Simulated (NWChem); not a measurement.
acetic acid (C2H4O2); SMILES CC(=O)O

```xyz
8

C     -0.0342     1.3883     0.0000
C      0.1062    -0.1045     0.0000
O     -1.0893    -0.7160     0.0000
O      1.1418    -0.7142     0.0000
H      0.9582     1.8512     0.0000
H     -0.6027     1.7099    -0.8848
H     -0.6027     1.7099     0.8848
H     -0.9060    -1.6682     0.0000
```
Atoms are numbered in this order, from 1.

Computed with NWChem. Pople sets run with spherical d functions. STO-3G and 3-21G are far too small for this property and stand as cheap habits. Geometry: optimised at PBE0/def2-SVP. Field at 589 nm.

```csv
level,isotropic polarisability (bohr³),anisotropy (bohr³)
B3LYP/STO-3G,14.4,9.8
B3LYP/6-31G*,26.7,11.8
B3LYP/def2-SVP,27.3,11.5
B3LYP/def2-SVPD,…,12.0
B3LYP/aug-cc-pVDZ,35.3,12.5
```

**Question.** Some entries are withheld; supply them.

**Answer.** 
- B3LYP/def2-SVPD, isotropic polarisability (bohr³): 34.8
